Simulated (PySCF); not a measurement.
# Proton affinity of thiophene, site by site

Molecule: thiophene, `c1ccsc1` (C4H4S). Numbering: `[cH:1]1[cH:2][cH:3][s:4][cH:5]1` These are map numbers, not IUPAC locants.

These are calculated values, ωB97X-D3(BJ)/def2-TZVP in PySCF (grid level 2) at geometries from PBE0-D3(BJ)/def2-SVP. Thermal corrections: PBE0-D3(BJ)/def2-SVP frequencies, unscaled, ideal gas at 298.15 K and 1 bar, quasi-RRHO entropy.

```csv
site,product,PA / kJ/mol,GB / kJ/mol,gas share,above best in dichloromethane / kJ/mol
C3 (aromatic carbon),C1=CC[S+]=C1,829,800,> 99.9 %,0.0
C1 (aromatic carbon),C1=C[S+]=CC1,797,768,< 0.1 %,31.8
S4 (ring sulfur),c1cc[sH+]c1,749,721,< 0.1 %,73.7
```

PA is −ΔH and GB is −ΔG of B + H⁺ → BH⁺ in the gas phase. Shares are Boltzmann weights among the listed products; an error of 10 kJ/mol changes a ratio about 56-fold. Sites whose products fell apart, merged with another or lost in a GFN2-xTB screen aren't listed. Values in solvent are IEF-PCM free energies relative to the most favourable product.

Of the listed sites C3 (aromatic carbon) is favoured in the gas phase, 32 kJ/mol ahead of C1 in free energy.

In dichloromethane the product from C3 is solvated 207 kJ/mol more strongly than the parent (electrostatics only).

Measured values (NIST Chemistry WebBook, evaluated or the median of agreeing entries): proton affinity (−ΔH) 815 kJ/mol (computed 829, difference 14); gas-phase basicity (−ΔG) 784 kJ/mol (computed 800, difference 16). These are compared with the most favourable site that keeps the skeleton.

Cost: the PySCF run behind this (9 atoms in its input) took 17 min of wall time on one thread of Arm Neoverse N1, with a peak memory of 0.75 GiB. The host was shared with other jobs.
